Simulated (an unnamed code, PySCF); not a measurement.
System: bromine atom, Br (charge 0, doublet).

Quantity: electron affinity (to the singlet state of charge -1; a negative value means that the extra electron is unbound and the number depends on the basis; each state is the SCF solution reached for its spin), in eV. Correlated levels leave the core frozen unless marked. Open shells are spin-unrestricted. Spin-orbit coupling is left out. The frozen core is the preceding noble-gas configuration, with the filled d and f shells of earlier blocks. Non-relativistic. Anions need diffuse functions: aug- sets have them; def2-D sets add few. CBS(X,Y): correlation extrapolated as X^-3; Hartree-Fock from the larger set.

```csv
level,program,electron affinity (eV)
r2SCAN/def2-TZVPD,unnamed code,3.52
B3LYP/def2-TZVPD,unnamed code,3.55
BHLYP/def2-TZVPD,unnamed code,?
M06-2X/def2-TZVPD,PySCF,?
SCS-MP2/aug-cc-pVTZ,unnamed code,3.37
SCS-MP2/def2-TZVPPD,unnamed code,3.32
CCSD/def2-TZVPPD,unnamed code,3.27
CCSD/aug-cc-pVQZ,unnamed code,3.40
CCSD/def2-QZVPPD,unnamed code,3.36
"CCSD(T)/CBS(aug-cc-pVTZ,aug-cc-pVQZ)",unnamed code,?
```

Task: What belongs in the gaps?

Result: 
- BHLYP/def2-TZVPD, electron affinity (eV): 3.35
- M06-2X/def2-TZVPD, electron affinity (eV): 3.46
- CCSD(T)/CBS(aug-cc-pVTZ,aug-cc-pVQZ), electron affinity (eV): 3.56

The unnamed code is a quantum-chemistry and plane-wave program.
